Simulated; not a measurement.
# H6OSi: reaction (ligand exchange), part 2 of 4

How high is the barrier for the reaction (ligand exchange)? Relax the two ends, then run a nudged elastic band between them. Meant to form: Si1–H7, H8–O2; to break: Si1–O2, H8–H7. The start is a guess near the saddle point, from which both ends are pulled out.

RKS r2SCAN/def2-SVP.

## Step 5: More of the same log: pulled along the bonds that form and break, towards end B

The log, continued:

```text
relax step  12: F+E_penalty+E_count = -10015.71209071 eV  Δ(F+E_penalty+E_count) = -5.758e-2 eV  max|allowed force component| = 7.525e-1 eV/Å  E_restraint = 0.01265027 eV  max|allowed force component, restraints' pulls added| = 2.378e-1 eV/Å  Δτ_max = 0.2000 Å  (25 SCF iters, accepted)
  distance Si 0 - H 6 = 1.4731 Å
  distance H 7 - O 1 = 0.9864 Å
  distance Si 0 - O 1 = 2.8857 Å
  distance H 7 - H 6 = 1.8689 Å
these checks for a lower state are left out or cut short: starts, cluster_reference, orbital_swaps, neighbouring_geometries, increment
687 factors; their error is unknown
mean field evaluation 96: about -10015.5341 eV, gradient 8.7e0 eV
mean field -10015.74440906 eV, -368.0718181177 hartree, gradient 6.7e-6 eV, S^2 0.000000; 0 other end points of the search recorded, 0 dependent functions left out
the calculation of the forces begins
reference -10015.74441811 eV, -368.0718184502 hartree; 14, 14 occupied and 48, 48 virtual orbitals, 687 factors
relax step  13: F+E_penalty+E_count = -10015.74440906 eV  Δ(F+E_penalty+E_count) = -3.232e-2 eV  max|allowed force component| = 7.427e-1 eV/Å  E_restraint = 0.01362354 eV  max|allowed force component, restraints' pulls added| = 9.549e-2 eV/Å  Δτ_max = 0.1999 Å  (25 SCF iters, accepted)
  distance Si 0 - H 6 = 1.4747 Å
  distance H 7 - O 1 = 0.9850 Å
  distance Si 0 - O 1 = 2.8833 Å
  distance H 7 - H 6 = 1.8675 Å
these checks for a lower state are left out or cut short: starts, cluster_reference, orbital_swaps, neighbouring_geometries, increment
687 factors; their error is unknown
mean field -10015.73337813 eV, -368.0714127383 hartree, gradient 5.6e-6 eV, S^2 0.000000; 0 other end points of the search recorded, 0 dependent functions left out
the calculation of the forces begins
reference -10015.73338706 eV, -368.0714130665 hartree; 14, 14 occupied and 48, 48 virtual orbitals, 687 factors
relax step  14: F+E_penalty+E_count = -10015.73337813 eV  Δ(F+E_penalty+E_count) = +1.103e-2 eV  max|allowed force component| = 1.326e0 eV/Å  E_restraint = 0.00954505 eV  max|allowed force component, restraints' pulls added| = 1.066e0 eV/Å  Δτ_max = 0.1953 Å  (25 SCF iters, rejected (line search))
  distance Si 0 - H 6 = 1.4760 Å
  distance H 7 - O 1 = 0.9925 Å
  distance Si 0 - O 1 = 2.8839 Å
  distance H 7 - H 6 = 1.8677 Å
these checks for a lower state are left out or cut short: starts, cluster_reference, orbital_swaps, neighbouring_geometries, increment
687 factors; their error is unknown
mean field -10015.75181237 eV, -368.0720901844 hartree, gradient 1.1e-5 eV, S^2 0.000000; 0 other end points of the search recorded, 0 dependent functions left out
the calculation of the forces begins
reference -10015.75182134 eV, -368.0720905140 hartree; 14, 14 occupied and 48, 48 virtual orbitals, 687 factors
relax step  15: F+E_penalty+E_count = -10015.75181237 eV  Δ(F+E_penalty+E_count) = -7.403e-3 eV  max|allowed force component| = 7.062e-1 eV/Å  E_restraint = 0.01348275 eV  max|allowed force component, restraints' pulls added| = 2.739e-1 eV/Å  Δτ_max = 0.0941 Å  (26 SCF iters, accepted)
  distance Si 0 - H 6 = 1.4735 Å
  distance H 7 - O 1 = 0.9838 Å
  distance Si 0 - O 1 = 2.8830 Å
  distance H 7 - H 6 = 1.8646 Å
these checks for a lower state are left out or cut short: starts, cluster_reference, orbital_swaps, neighbouring_geometries, increment
687 factors; their error is unknown
mean field -10015.76030507 eV, -368.0724022850 hartree, gradient 1.0e-5 eV, S^2 0.000000; 0 other end points of the search recorded, 0 dependent functions left out
the calculation of the forces begins
reference -10015.76031396 eV, -368.0724026118 hartree; 14, 14 occupied and 48, 48 virtual orbitals, 687 factors
relax step  16: F+E_penalty+E_count = -10015.76030507 eV  Δ(F+E_penalty+E_count) = -8.493e-3 eV  max|allowed force component| = 7.505e-1 eV/Å  E_restraint = 0.01341581 eV  max|allowed force component, restraints' pulls added| = 1.158e-1 eV/Å  Δτ_max = 0.1000 Å  (26 SCF iters, accepted)
  distance Si 0 - H 6 = 1.4737 Å
  distance H 7 - O 1 = 0.9842 Å
  distance Si 0 - O 1 = 2.8829 Å
  distance H 7 - H 6 = 1.8656 Å
these checks for a lower state are left out or cut short: starts, cluster_reference, orbital_swaps, neighbouring_geometries, increment
687 factors; their error is unknown
mean field evaluation 128: about -10015.7567 eV, gradient 3.4e-4 eV
mean field -10015.75674701 eV, -368.0722715290 hartree, gradient 2.2e-5 eV, S^2 0.000000; 0 other end points of the search recorded, 0 dependent functions left out
the calculation of the forces begins
reference -10015.75675580 eV, -368.0722718518 hartree; 14, 14 occupied and 48, 48 virtual orbitals, 687 factors
relax step  17: F+E_penalty+E_count = -10015.75674701 eV  Δ(F+E_penalty+E_count) = +3.558e-3 eV  max|allowed force component| = 1.010e0 eV/Å  E_restraint = 0.01083040 eV  max|allowed force component, restraints' pulls added| = 7.183e-1 eV/Å  Δτ_max = 0.1460 Å  (25 SCF iters, rejected (line search))
  distance Si 0 - H 6 = 1.4737 Å
  distance H 7 - O 1 = 0.9897 Å
  distance Si 0 - O 1 = 2.8835 Å
  distance H 7 - H 6 = 1.8705 Å
these checks for a lower state are left out or cut short: starts, cluster_reference, orbital_swaps, neighbouring_geometries, increment
687 factors; their error is unknown
mean field -10015.76476564 eV, -368.0725662079 hartree, gradient 8.7e-6 eV, S^2 0.000000; 0 other end points of the search recorded, 0 dependent functions left out
the calculation of the forces begins
reference -10015.76477446 eV, -368.0725665323 hartree; 14, 14 occupied and 48, 48 virtual orbitals, 687 factors
relax step  18: F+E_penalty+E_count = -10015.76476564 eV  Δ(F+E_penalty+E_count) = -4.461e-3 eV  max|allowed force component| = 7.232e-1 eV/Å  E_restraint = 0.01395262 eV  max|allowed force component, restraints' pulls added| = 1.673e-1 eV/Å  Δτ_max = 0.0708 Å  (25 SCF iters, accepted)
  distance Si 0 - H 6 = 1.4737 Å
  distance H 7 - O 1 = 0.9835 Å
  distance Si 0 - O 1 = 2.8840 Å
  distance H 7 - H 6 = 1.8650 Å
these checks for a lower state are left out or cut short: starts, cluster_reference, orbital_swaps, neighbouring_geometries, increment
687 factors; their error is unknown
mean field -10015.76804006 eV, -368.0726865409 hartree, gradient 8.5e-6 eV, S^2 0.000000; 0 other end points of the search recorded, 0 dependent functions left out
the calculation of the forces begins
reference -10015.76804882 eV, -368.0726868627 hartree; 14, 14 occupied and 48, 48 virtual orbitals, 687 factors
relax step  19: F+E_penalty+E_count = -10015.76804006 eV  Δ(F+E_penalty+E_count) = -3.274e-3 eV  max|allowed force component| = 7.658e-1 eV/Å  E_restraint = 0.01361379 eV  max|allowed force component, restraints' pulls added| = 6.192e-2 eV/Å  Δτ_max = 0.0750 Å  (26 SCF iters, accepted)
  distance Si 0 - H 6 = 1.4737 Å
  distance H 7 - O 1 = 0.9841 Å
  distance Si 0 - O 1 = 2.8839 Å
  distance H 7 - H 6 = 1.8660 Å
687 factors; their error is unknown
mean field evaluation 160: about -10015.7680 eV, gradient 2.0e-5 eV
mean field -10015.76804006 eV, -368.0726865409 hartree, gradient 8.6e-6 eV, S^2 0.000000; 1 other end points of the search recorded, 0 dependent functions left out
the calculation of the forces begins
reference -10015.76804882 eV, -368.0726868627 hartree; 14, 14 occupied and 48, 48 virtual orbitals, 687 factors
Total energy: -10015.76804882 eV, -368.0726868627 hartree
Atom 0 at     0.374621    -0.217205    -0.397455 Å, force    -0.214892     0.159033    -0.386876 eV/Å
Atom 1 at    -0.489581    -0.147838     2.353024 Å, force     0.587946    -0.379030     0.029144 eV/Å
Atom 2 at    -1.097749    -0.890871     2.478004 Å, force     0.052847     0.038932    -0.029508 eV/Å
Atom 3 at     1.050700    -0.335584    -1.728007 Å, force    -0.005204    -0.002340     0.002933 eV/Å
Atom 4 at     0.121984     1.219260    -0.115236 Å, force     0.002681     0.002983    -0.003717 eV/Å
Atom 5 at    -0.890401    -1.002806    -0.454500 Å, force    -0.003221     0.002384     0.009056 eV/Å
Atom 6 at     1.281530    -0.802166     0.606124 Å, force     0.345672    -0.186832     0.114483 eV/Å
Atom 7 at     0.379295    -0.592190     2.225947 Å, force    -0.765830     0.364870     0.264485 eV/Å
Dipole moment:     0.000341    -0.355127     0.120445 e Å
```

Run time: 44 s. Hardware: 1 thread of Arm Neoverse V1, shared host; peak memory 0.11 GiB.

Step by step:

```tsv
step	energy from step 1 (eV)	largest force component (eV/Å)
1	0.0000	2.5534
2	1.0277	2.6839
3	1.0627	2.3455
4	0.3208	2.1614
5	-0.6328	1.6902
6	-1.3453	1.0421
7	-1.7558	1.2763
8	-1.8796	0.8158
9	-1.8858	1.1518
10	-1.8926	1.4778
11	-2.0040	0.8770
12	-2.0616	0.7525
13	-2.0939	0.7427
14x	-2.0829	1.3259
15	-2.1013	0.7062
16	-2.1098	0.7505
17x	-2.1062	1.0100
18	-2.1142	0.7232
19	-2.1175	0.7658
```

Step 1 is the start. 2 steps were tried and not accepted (14, 17; marked x where the table lists them). Energies and forces in the table leave out the springs, which the log lists apart; the run stops on the force with the springs' pull added.

After: Bond lengths: O2–H3 0.968 Å, Si1–H4 1.497 Å, Si1–H5 1.486 Å, Si1–H6 1.490 Å, Si1–H7 1.474 Å, O2–H8 0.984 Å. Angles: H3–O2–H8 103.0°, H4–Si1–H5 108.8°, H4–Si1–H6 107.9°, H4–Si1–H7 107.2°, H5–Si1–H6 111.9°, H5–Si1–H7 111.0°, H6–Si1–H7 109.8°.

Pairs that crossed the distance rule for bonds on the way: came closer Si1–H7, O2–H8; moved apart Si1–O2.

## Step 6: End point B

It starts where the restrained run ended.

Input file input.yaml:

```yaml
crystal:
  periodic: [false, false, false]
  atoms:
    - { symbol: Si, position_ang: [0.374621, -0.217205, -0.397455] }
    - { symbol: O, position_ang: [-0.489581, -0.147838, 2.353024] }
    - { symbol: H, position_ang: [-1.097749, -0.890871, 2.478004] }
    - { symbol: H, position_ang: [1.0507, -0.335584, -1.728007] }
    - { symbol: H, position_ang: [0.121984, 1.21926, -0.115236] }
    - { symbol: H, position_ang: [-0.890401, -1.002806, -0.4545] }
    - { symbol: H, position_ang: [1.28153, -0.802166, 0.606124] }
    - { symbol: H, position_ang: [0.379295, -0.59219, 2.225947] }
basis:
  gaussian: { orbitals: def2-SVP }
hamiltonian:
  xc: r2scan
relax:
  f_tol: 0.03
  max_steps: 50
output:
  orbitals: {}
```

On the command line:

```
dft run input.yaml --threads 1 --pin off --max-ram 2048MiB --backend cpu --events-out ev --progress --plain --runs-dir out
```

What it wrote (excerpt; [...] marks lines left out):

```text
Warning: RAYON_NUM_THREADS=1 ignored (pool sized by the plan → 1); use --threads N
[...]
[... 1 set-up line as earlier in the session ...]
[...]
687 factors; their error is unknown
[...]
mean field -10015.76804190 eV, -368.0726866082 hartree, gradient 2.0e-5 eV, S^2 0.000000; 0 other end points of the search recorded, 0 dependent functions left out
[...]
reference -10015.76805058 eV, -368.0726869273 hartree; 14, 14 occupied and 48, 48 virtual orbitals, 687 factors
[...]
relax step  14: F+E_penalty+E_count = -10015.84605997 eV  Δ(F+E_penalty+E_count) = -2.809e-4 eV  max|allowed force component| = 5.190e-2 eV/Å  Δτ_max = 0.0361 Å  (25 SCF iters, accepted)
[...]
687 factors; their error is unknown
mean field -10015.84578302 eV, -368.0755435420 hartree, gradient 2.3e-5 eV, S^2 0.000000; 0 other end points of the search recorded, 0 dependent functions left out
[...]
reference -10015.84579207 eV, -368.0755438745 hartree; 14, 14 occupied and 48, 48 virtual orbitals, 687 factors
```

## Step 7: The log goes on: end point B relaxed

The log, continued (excerpt; [...] marks lines left out):

```text
relax step  15: F+E_penalty+E_count = -10015.84578302 eV  Δ(F+E_penalty+E_count) = +2.770e-4 eV  max|allowed force component| = 1.992e-1 eV/Å  Δτ_max = 0.0559 Å  (25 SCF iters, rejected (line search))
[...]
relax step  17: F+E_penalty+E_count = -10015.84661404 eV  Δ(F+E_penalty+E_count) = -2.363e-4 eV  max|allowed force component| = 5.687e-2 eV/Å  Δτ_max = 0.0278 Å  (25 SCF iters, accepted)
[...]
Atom 4 at     0.327802     1.178754    -0.041573 Å, force    -0.000133     0.000903     0.001488 eV/Å
Atom 5 at    -0.971747    -0.856542    -0.525269 Å, force     0.001751     0.001433     0.000436 eV/Å
Atom 6 at     1.283366    -1.032857     0.415962 Å, force    -0.001353    -0.000432     0.001311 eV/Å
Atom 7 at     0.180979    -0.074223     2.731243 Å, force     0.001662     0.006073     0.000064 eV/Å
Dipole moment:     0.190467    -0.247077     0.289691 e Å
```

Run time: 54 s. Hardware: 1 thread of Arm Neoverse V1, shared host; peak memory 0.12 GiB.

The steps of the relaxation:

```tsv
step	energy from step 1 (eV)	largest force component (eV/Å)
1	0.0000	0.7658
2	-0.0511	0.4369
3x	-0.0236	0.7347
4	-0.0613	0.3828
5	-0.0716	0.1193
6	-0.0765	0.0218
7x	-0.0302	1.5899
8	-0.0768	0.0362
9	-0.0771	0.0031
10x	-0.0637	0.8318
11	-0.0774	0.0434
12x	-0.0766	0.2607
13	-0.0777	0.0215
14	-0.0780	0.0519
15x	-0.0777	0.1992
16	-0.0783	0.0527
17	-0.0786	0.0569
18	-0.0788	0.1116
19	-0.0790	0.1095
20	-0.0793	0.0706
21	-0.0796	0.0739
22	-0.0796	0.1000
23	-0.0798	0.0523
24	-0.0799	0.0086
```

Step 1 is the start. 5 steps were tried and not accepted (3, 7, 10, 12, 15; marked x where the table lists them).

After: Bond lengths: O2–H3 0.967 Å, Si1–H4 1.497 Å, Si1–H5 1.488 Å, Si1–H6 1.489 Å, Si1–H7 1.493 Å, O2–H8 0.966 Å. Angles: H3–O2–H8 102.8°, H4–Si1–H5 108.4°, H4–Si1–H6 108.2°, H4–Si1–H7 107.3°, H5–Si1–H6 111.6°, H5–Si1–H7 110.7°, H6–Si1–H7 110.5°.

## Step 8: Nudged elastic band

crystal.atoms is end A as relaxed above, and neb.final_atoms is end B, turned to lie on A. With 5 inner images the band has 7 in all. The start path is listed, through a guess of the saddle.

Input file input.yaml:

```yaml
crystal:
  periodic: [false, false, false]
  atoms:
    - { symbol: Si, position_ang: [-0.310572, 0.484177, -0.165852] }
    - { symbol: O, position_ang: [0.08896, 0.063863, 1.401596] }
    - { symbol: H, position_ang: [-0.628538, -0.243341, 1.968179] }
    - { symbol: H, position_ang: [0.961063, 0.894822, -0.816366] }
    - { symbol: H, position_ang: [-1.281571, 1.622529, -0.204133] }
    - { symbol: H, position_ang: [-0.918536, -0.659606, -0.915462] }
    - { symbol: H, position_ang: [1.536159, -2.818522, 1.915846] }
    - { symbol: H, position_ang: [1.283435, -2.113321, 1.784092] }
basis:
  gaussian: { orbitals: def2-SVP }
hamiltonian:
  xc: r2scan
neb:
  order_check: false
  images: 5
  f_tol: 0.03
  max_iterations: 60
  final_atoms:
    - { symbol: Si, position_ang: [0.31872905, 0.06071893, -0.42084397] }
    - { symbol: O, position_ang: [-0.58800426, -0.73735848, 2.34932789] }
    - { symbol: H, position_ang: [-0.64331253, -1.67253502, 2.11114075] }
    - { symbol: H, position_ang: [0.82143915, 0.40419218, -1.78833469] }
    - { symbol: H, position_ang: [0.27912802, 1.30682308, 0.39153884] }
    - { symbol: H, position_ang: [-1.03391898, -0.54593845, -0.56156217] }
    - { symbol: H, position_ang: [1.2735266, -0.92383377, 0.1701669] }
    - { symbol: H, position_ang: [0.30281294, -0.66146747, 2.71646643] }
  initial_path:
    images:
      - { positions_ang: [[-0.310572, 0.484177, -0.165852], [0.08896, 0.063863, 1.401596], [-0.628538, -0.243341, 1.968179], [0.961063, 0.894822, -0.816366], [-1.281571, 1.622529, -0.204133], [-0.918536, -0.659606, -0.915462], [1.536159, -2.818522, 1.915846], [1.283435, -2.113321, 1.784092]] }
      - { positions_ang: [[-0.22065851, 0.33996055, -0.0974141], [0.08025513, -0.00123151, 1.62057765], [-0.69248893, -0.31902391, 2.11615377], [1.0769907, 0.64269695, -0.71450947], [-1.11575266, 1.50161321, -0.23666262], [-0.85246441, -0.81045379, -0.78361388], [1.33808293, -2.33177133, 1.41698357], [1.11643576, -1.79118917, 1.64638506]] }
      - { positions_ang: [[-0.13074502, 0.1957441, -0.0289762], [0.07155026, -0.06632603, 1.83955931], [-0.75643986, -0.39470683, 2.26412854], [1.19291841, 0.3905719, -0.61265293], [-0.94993432, 1.38069743, -0.26919224], [-0.78639283, -0.96130157, -0.65176575], [1.14000686, -1.84502066, 0.91812115], [0.94943651, -1.46905733, 1.50867812]] }
      - { positions_ang: [[-0.04083154, 0.05152765, 0.0394617], [0.06284539, -0.13142054, 2.05854096], [-0.8203908, -0.47038974, 2.41210331], [1.30884611, 0.13844685, -0.5107964], [-0.78411598, 1.25978164, -0.30172186], [-0.72032124, -1.11214936, -0.51991763], [0.94193079, -1.35826999, 0.41925872], [0.78243727, -1.1469255, 1.37097119]] }
      - { positions_ang: [[0.07902199, 0.05459141, -0.11397352], [-0.15410449, -0.33339986, 2.15546994], [-0.76136471, -0.87110484, 2.31178246], [1.14637712, 0.22702862, -0.93664249], [-0.42970132, 1.27546212, -0.07063496], [-0.82485382, -0.92341239, -0.53379914], [1.05246273, -1.21345792, 0.33622812], [0.62256249, -0.98510615, 1.8194696]] }
      - { positions_ang: [[0.19887552, 0.05765517, -0.26740874], [-0.37105438, -0.53537917, 2.25239892], [-0.70233862, -1.27181993, 2.2114616], [0.98390813, 0.3156104, -1.36248859], [-0.07528665, 1.2911426, 0.16045194], [-0.9293864, -0.73467542, -0.54768065], [1.16299466, -1.06864584, 0.25319751], [0.46268772, -0.82328681, 2.26796801]] }
      - { positions_ang: [[0.31872905, 0.06071893, -0.42084397], [-0.58800426, -0.73735848, 2.34932789], [-0.64331253, -1.67253502, 2.11114075], [0.82143915, 0.40419218, -1.78833469], [0.27912802, 1.30682308, 0.39153884], [-1.03391898, -0.54593845, -0.56156217], [1.2735266, -0.92383377, 0.1701669], [0.30281294, -0.66146747, 2.71646643]] }
```

On the command line:

```
dft run input.yaml --threads 1 --pin off --max-ram 2048MiB --backend cpu --events-out ev --progress --plain --runs-dir out
```

What it wrote (excerpt; [...] marks lines left out):

```text
Warning: RAYON_NUM_THREADS=1 ignored (pool sized by the plan → 1); use --threads N
[...]
[... 1 set-up line as earlier in the session ...]
[...]
687 factors; their error is unknown
[...]
mean field -10016.30136145 eV, -368.0922857403 hartree, gradient 2.4e-5 eV, S^2 0.000000; 0 other end points of the search recorded, 0 dependent functions left out
[...]
reference -10016.30137133 eV, -368.0922861033 hartree; 14, 14 occupied and 48, 48 virtual orbitals, 687 factors
687 factors; their error is unknown
[...]
Atom 4 at    -0.851527     1.086997     0.167456 Å, force     0.001244    -0.003020     0.003306 eV/Å
Atom 5 at    -0.760983    -1.018504    -0.848591 Å, force    -0.003433     0.000334     0.000358 eV/Å
Atom 6 at     0.994224    -1.503146     0.493702 Å, force    -0.005033    -0.004695    -0.003127 eV/Å
Atom 7 at     0.619862    -1.181573     1.532852 Å, force    -0.001729     0.006432    -0.005298 eV/Å
Dipole moment:    -0.259791    -0.109932     0.428782 e Å
this run last wrote the band of iteration 23 to <dir>
```

Run time: 4.4 min. Hardware: 1 thread of Arm Neoverse V1, shared host; peak memory 0.12 GiB.

## Step 9: The band, image by image

The 5 inner images lie between the fixed ends 0 and 6. Energy is taken from image 0, and the path length is the program's own coordinate along the band.

```tsv
image	path (Å)	energy (eV)	Si1–H7 (Å)	H8–O2 (Å)	Si1–O2 (Å)	H8–H7 (Å)	band force (eV/Å)
0	0.000	0.0000	4.32	2.51	1.67	0.76	-
1	0.857	0.0048	3.85	2.51	1.67	0.76	0.001
2	1.714	0.0394	3.14	2.36	1.67	0.76	0.005
3	2.571	0.5111	2.35	1.80	1.70	0.77	0.009
4*	3.428	2.0132	1.75	1.13	1.91	1.15	0.015
5	5.186	0.6052	1.49	0.97	3.01	2.05	0.008
6	6.944	0.4534	1.49	0.97	3.02	2.74	-
```

The star marks the climbing image.

image, energy (eV) and a bar:
```
        0      0.000 
        1      0.005 
        2      0.039 #
        3      0.511 ########
        4      2.013 ##############################
        5      0.605 #########
        6      0.453 #######
```

How the highest energy settled:

```tsv
iteration	highest image above image 0 (eV)	largest band force (eV/Å)
1	3.6575	14.120
3	1.5472	0.959
5	1.4039	0.730
7	1.9880	5.281
9	2.1463	0.850
11	2.0831	0.348
13	2.0627	0.363
15	2.0323	0.170
17	2.0183	0.204
19	2.0153	0.057
21	2.0134	0.049
23	2.0132	0.015
```

The band as a trajectory file:

```xyz
8
image=0 dE=0.0000
Si   -0.311    0.484   -0.166
O     0.089    0.064    1.402
H    -0.629   -0.243    1.968
H     0.961    0.895   -0.816
H    -1.282    1.623   -0.204
H    -0.919   -0.660   -0.915
H     1.536   -2.819    1.916
H     1.283   -2.113    1.784
8
image=1 dE=0.0048
Si   -0.273    0.389   -0.051
O    -0.052    0.156    1.589
H    -0.832   -0.079    2.104
H     1.077    0.650   -0.612
H    -1.164    1.558   -0.329
H    -0.877   -0.812   -0.709
H     1.590   -2.649    1.410
H     1.262   -1.982    1.567
8
image=2 dE=0.0394
Si   -0.217    0.263    0.075
O    -0.106    0.140    1.739
H    -0.922   -0.047    2.217
H     1.163    0.505   -0.420
H    -1.099    1.406   -0.314
H    -0.767   -0.976   -0.559
H     1.486   -2.261    0.852
H     1.192   -1.799    1.377
8
image=3 dE=0.5111
Si   -0.102    0.074    0.098
O    -0.013   -0.015    1.793
H    -0.834   -0.097    2.293
H     1.222    0.403   -0.511
H    -1.018    1.214   -0.112
H    -0.674   -1.095   -0.654
H     1.210   -1.776    0.700
H     0.939   -1.477    1.361
8
image=4 dE=2.0132
Si    0.067   -0.107    0.001
O     0.119   -0.241    1.903
H    -0.714   -0.274    2.407
H     1.257    0.469   -0.688
H    -0.852    1.087    0.167
H    -0.761   -1.019   -0.849
H     0.994   -1.503    0.494
H     0.620   -1.182    1.533
8
image=5 dE=0.6052
Si    0.285   -0.030   -0.415
O    -0.055   -0.523    2.533
H    -0.998   -0.729    2.535
H     1.018    0.529   -1.584
H    -0.319    1.090    0.350
H    -0.809   -0.933   -0.889
H     1.261   -0.879    0.327
H     0.346   -1.295    2.111
8
image=6 dE=0.4534
Si    0.319    0.061   -0.421
O    -0.588   -0.737    2.349
H    -0.643   -1.673    2.111
H     0.821    0.404   -1.788
H     0.279    1.307    0.392
H    -1.034   -0.546   -0.562
H     1.274   -0.924    0.170
H     0.303   -0.661    2.716
```

[end of part 2 of 4]
